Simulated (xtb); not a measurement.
**GFN1-xTB (symmetry threshold 0.0001) run of SF4 (sulfur tetrafluoride)**

Wanted: the harmonic vibrations of SF4 (sulfur tetrafluoride). 

The results are computed with xtb 6.7.1 later snapshot.

2 further runs of the same task are left out: 2 set aside as unsound or not needed.

### Step 1. The structure to begin with

SF4 has 5 atoms, charge 0, and is taken as a singlet. SMILES: `FS(F)(F)F`. Geometry: optimised at GFN1-xTB.

Bond lengths: F1–S2 1.577 Å, S2–F3 1.659 Å, S2–F4 1.659 Å, S2–F5 1.577 Å. Angles: F1–S2–F3 89.0°, F1–S2–F4 89.0°, F1–S2–F5 102.2°, F3–S2–F4 177.0°, F3–S2–F5 89.0°, F4–S2–F5 89.0°.

### Step 2. Vibrational wavenumbers at GFN1-xTB (symmetry threshold 0.0001)

.CHRG reads:

```
0
```

.UHF reads:

```
0
```

detailed.inp reads:

```
$symmetry
   desy=0.0001
$end
```

struc.xyz reads:

```xyz
5
F4S
F     -0.576013    -0.219356     1.207962
S      0.060611    -0.338503    -0.230187
F      1.554105    -0.496506     0.474195
F     -1.445714    -0.108847    -0.885847
F      0.407011     1.163111    -0.566223
```

On the command line:

```bash
xtb struc.xyz --gfn 1 --hess --input detailed.inp > out.txt 2> xtb.err
```

The program printed:

```text
* xtb version 6.7.1
[...]
          :  # basis functions                  26          :
[...]
          :  # electrons                        34          :
[...]
          :  Hamiltonian                  GFN1-xTB          :
[...]
          :  net charge                          0          :
          :  unpaired electrons                  0          :
[...]
   *** convergence criteria satisfied after 9 iterations ***
[...]
         ::                     SUMMARY                     ::
         :::::::::::::::::::::::::::::::::::::::::::::::::::::
         :: total energy             -24.182011766773 Eh    ::
         :: gradient norm              0.000024604515 Eh/a0 ::
         :: HOMO-LUMO gap              4.403213187010 eV    ::
         ::.................................................::
         :: SCC energy               -24.194740944539 Eh    ::
         :: -> electrostatic           0.045812303544 Eh    ::
         :: repulsion energy           0.013701765796 Eh    ::
         :: dispersion energy         -0.000972588031 Eh    ::
         :: halogen bond corr.         0.000000000000 Eh    ::
         :: add. restraining           0.000000000000 Eh    ::
         :: total charge              -0.000000000000 e     ::
         :::::::::::::::::::::::::::::::::::::::::::::::::::::
[...]
        17        2.0000           -0.5476610             -14.9026 (HOMO)
        18                         -0.3858466             -10.4994 (LUMO)
[...]
     #   Z sym  total        # sym  WBO       # sym  WBO       # sym  WBO
 ---------------------------------------------------------------------------
     1   9      1.307 --     2      1.128
     2  16      4.338 --     5      1.128     1      1.128     3      1.042
                             4      1.042
     3   9      1.209 --     2      1.042
     4   9      1.209 --     2      1.042
     5   9      1.307 --     2      1.128
 ---------------------------------------------------------------------------
[...]
 projected vibrational frequencies (cm⁻¹)
eigval :       -0.00    -0.00    -0.00    -0.00     0.00     0.00
eigval :      180.08   281.27   373.61   411.28   438.01   601.30
eigval :      760.69   778.35   789.52
 reduced masses (amu)
    1:     19.44    2:     19.76    3:     21.64    4:     19.50    5:     20.48    6:     21.49
    7:     19.00    8:     20.83    9:     19.00   10:     21.56   11:     19.79   12:     19.21
   13:     24.77   14:     23.08   15:     22.52
 IR intensities (km·mol⁻¹)
[...]
         ::                  THERMODYNAMIC                  ::
         :::::::::::::::::::::::::::::::::::::::::::::::::::::
         :: total free energy         -24.199667173804 Eh   ::
         ::.................................................::
         :: total energy              -24.182011766814 Eh   ::
         :: zero point energy           0.010511750524 Eh   ::
         :: G(RRHO) w/o ZPVE           -0.028167157514 Eh   ::
         :: G(RRHO) contrib.           -0.017655406990 Eh   ::
         :::::::::::::::::::::::::::::::::::::::::::::::::::::
[...]
          | TOTAL ENERGY              -24.182011766814 Eh   |
          | TOTAL ENTHALPY            -24.165361778320 Eh   |
          | TOTAL FREE ENERGY         -24.199667173804 Eh   |
          | GRADIENT NORM               0.000024650072 Eh/α |
[...]
```

Standard error:

```text
normal termination of xtb
```

It also wrote vibspectrum:

```text
$vibrational spectrum
#  mode     symmetry     wave number   IR intensity    selection rules
#                         cm**(-1)      (km*mol⁻¹)        IR
     1                      -0.00         0.00000          -
     2                      -0.00         0.00000          -
     3                      -0.00         0.00000          -
     4                      -0.00         0.00000          -
     5                       0.00         0.00000          -
     6                       0.00         0.00000          -
     7        a            180.08         0.43030         YES
     8        a            281.27        13.44582         YES
     9        a            373.61         0.00000         NO
    10        a            411.28        31.32029         YES
    11        a            438.01        18.04904         YES
    12        a            601.30        19.25525         YES
    13        a            760.69       565.31210         YES
    14        a            778.35       218.98415         YES
    15        a            789.52       113.19257         YES
$end
```

Run time: 0.1 s. Hardware: 1 thread of Arm Neoverse V1, shared host.

### Step 3. Outcome

At GFN1-xTB (symmetry threshold 0.0001):

| quantity | value |
| --- | --- |
| total energy | -24.18201 Eh |
| dipole moment | 1.05 D |
| HOMO energy | -14.90 eV |
| LUMO energy | -10.50 eV |
| HOMO–LUMO gap | 4.40 eV |
| dispersion energy | -2.55 kJ/mol |
| lowest harmonic wavenumber | 180 cm⁻¹ |
| highest harmonic wavenumber | 790 cm⁻¹ |
| zero-point energy | 27.6 kJ/mol |

All 9 modes are real, so the shape is a minimum at this level. Mulliken charges run from -0.21 on F4 to +0.59 on S2.
